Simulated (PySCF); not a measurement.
1,3-Cyclopentadiene, C5H6, SMILES C1=CCC=C1, point group C2v.

Level: PBE0/pcSseg-1 in PySCF (density fitting, grid level 2); geometry and Hessian at that level, cubic constants and property derivatives from steps of ±0.6 along each species' dimensionless normal coordinates, second-order vibrational perturbation theory. The parent has the commonest isotopes.

Equilibrium geometry (Å):

| atom | x | y | z |
| --- | --- | --- | --- |
| C1 | 0.4915 | 1.1891 | -0.2228 |
| C2 | -0.8090 | 0.8634 | -0.1208 |
| C3 | -0.9262 | -0.6064 | 0.1249 |
| C4 | 0.4948 | -1.0696 | 0.1482 |
| C5 | 1.3037 | -0.0151 | -0.0553 |
| H6 | 0.8907 | 2.1835 | -0.4011 |
| H7 | -1.6552 | 1.5384 | -0.2001 |
| H8 | -1.5101 | -1.1096 | -0.6615 |
| H9 | -1.4462 | -0.8255 | 1.0705 |
| H10 | 0.7984 | -2.0996 | 0.3062 |
| H11 | 2.3891 | -0.0380 | -0.0919 |

Problem. How much do zero-point and thermal motion change the parent's shieldings?

Solution. 
| atom | σe (ppm) | anharmonic part, 0 K | harmonic part, 0 K | Δσ at 0 K | Δσ at 250 K | Δσ at 300 K |
| --- | --- | --- | --- | --- | --- | --- |
| C1 | 44.75 | -1.10 | -2.26 | -3.36 | -3.40 | -3.44 |
| C2 | 44.19 | -1.11 | -2.72 | -3.83 | -3.90 | -3.94 |
| C3 | 140.54 | -0.93 | -3.85 | -4.78 | -4.91 | -4.98 |
| H6 | 24.65 | -0.10 | -0.36 | -0.45 | -0.46 | -0.46 |
| H7 | 24.74 | -0.09 | -0.34 | -0.43 | -0.44 | -0.44 |
| H8 | 28.38 | -0.09 | -0.53 | -0.62 | -0.62 | -0.63 |

Problem. And the bond lengths, in the parent and with ²H at 8?

Solution. 
| bond | re (Å) | ⟨r⟩ at 0 K | between mean positions | ⟨r⟩, labelled |
| --- | --- | --- | --- | --- |
| C1–C2 | 1.3445 | 1.3519 | 1.3496 | 1.3518 |
| C2–C3 | 1.4948 | 1.5022 | 1.5004 | 1.5023 |
| C5–C1 | 1.4621 | 1.4687 | 1.4669 | 1.4689 |
| C1–H6 | 1.0863 | 1.1062 | 1.0897 | 1.1062 |
| C2–H7 | 1.0854 | 1.1051 | 1.0877 | 1.1051 |
| C3–H8 | 1.1012 | 1.1229 | 1.1044 | 1.1170 |

The study (181 SCF points, 115 basis functions) took 27 min on 1 thread of Arm Neoverse V1, on a host shared with other jobs (rough), peak memory 0.63 GiB, launched as `OMP_NUM_THREADS=1 python ens_run.py task.json out`.
